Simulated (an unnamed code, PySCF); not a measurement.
Gas-phase reaction in SMILES: C=CC=C [buta-1,3-diene] + 5 [H][H] (H2) → 4 C (CH4)
Structures are relaxed separately at B3LYP-D3(BJ)/def2-TZVP in the unnamed code, one conformer each, not searched for the lowest. Unstable Hartree-Fock reference: C=CC=C.

Property: energy of full hydrogenation (enthalpy at 298 K, with B3LYP-D3(BJ) rigid-rotor harmonic-oscillator terms from PySCF), in kcal/mol. Valence correlation only, unless marked. Spin-orbit coupling is left out. Non-relativistic. CBS marks a two-point X^-3 extrapolation of the correlation energy; Hartree-Fock from the larger set. The bracket is a focal-point correction in the basis named.

From measured enthalpies of formation at 298 K: -97.6 kcal/mol (C=CC=C 26.3, G2/97 table; [H][H] (H2) 0.0, ATcT 1.112; C (CH4) -17.8, ATcT 1.112). It holds spin-orbit effects, and any other conformers, which the calculations lack, and core correlation, which the frozen-core levels lack. This is an older compilation, not checked against later work.

| level | program | energy of full hydrogenation (kcal/mol) | error against measurement |
|---|---|---|---|
| BLYP-D4/def2-TZVPD | unnamed code + dftd4 | -87.0 | 10.6 |
| revPBE-D4/def2-TZVPD | unnamed code + dftd4 | -89.8 | 7.8 |
| r2SCAN-D3(BJ)/def2-TZVPD | unnamed code + dftd3 | -99.9 | -2.3 |
| r2SCAN0-D4/def2-TZVPD | unnamed code + dftd4 | -106.6 | -9.0 |
| HSE06/def2-TZVPD | unnamed code | -106.8 | -9.2 |
| CAM-B3LYP-D4/def2-TZVPD | unnamed code + dftd4 | -103.6 | -6.0 |
| wB97X-V/def2-TZVPD | unnamed code | -104.8 | -7.2 |
| RI-MP2/cc-pVTZ | unnamed code | -100.1 | -2.5 |
| RI-MP2/cc-pVQZ | unnamed code | -99.1 | -1.5 |
| RI-MP2/CBS(cc-pVTZ,cc-pVQZ)+[CCSD(T)-MP2]/cc-pVTZ | unnamed code | -98.6 | -1.0 |
